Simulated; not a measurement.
Potential energy surface of H3, doublet: collinear H-H-H surface. Scanned: first H-H distance and second H-H distance.

Level of theory: the program with CCSD(T) on UHF/aug-cc-pVDZ, frozen core.

Energy in eV above the lowest grid point; x is the first H-H distance (Å), y the second H-H distance (Å).

```
|:   ..-+@@@@@|
|:.  ..-+@@@@@|
|-.  .:-+@@@@@|
|-:...:-+%@@@@|
|+-..::-=*#%%%|
|+-:.:::-++***|
|*=:::::--====|
|#+-::::::--::|
|@#=-:::....  |
|@%*=--::..   |
|@@#*==-:..   |
|@@@#*+=-::.. |
|@@@@%%#*==-::|
```
Scale: ten equal steps from 0.0 (start of ' ') to 1.7 (end of '@'), in the order ' .:-=+*#%@'; the grid is unevenly spaced, with columns at x = 0.63, 0.68, 0.75, 0.81, 0.89, 0.92, 1.00, 1.09, 1.25, 1.34, 1.56, 1.78, 2.15 and rows, from bottom to top, at y = 0.63, 0.69, 0.73, 0.79, 0.85, 0.96, 1.03, 1.12, 1.21, 1.40, 1.60, 1.89, 2.15.

Values above 1.7 eV are shown as the top step.

Question: List the wells on the grid and the pass between the two lowest.

Answer: Points that lie below all their neighbours on the grid: x = 0.75, y = 2.15 on the edge of the grid (0.000 eV); x = 2.15, y = 0.79 on the edge of the grid (0.010 eV). The lowest path on the grid from the first to the second passes x = 1, y = 0.85 at 0.381 eV. The two edge points lie in the equivalent H2 + H valleys, cut off by the scan range, and are not bound wells. The surface is symmetric in x and y, with its saddle at x = y; the two points differ in energy, and the pass lies off the diagonal, only because of the grid points sampled.
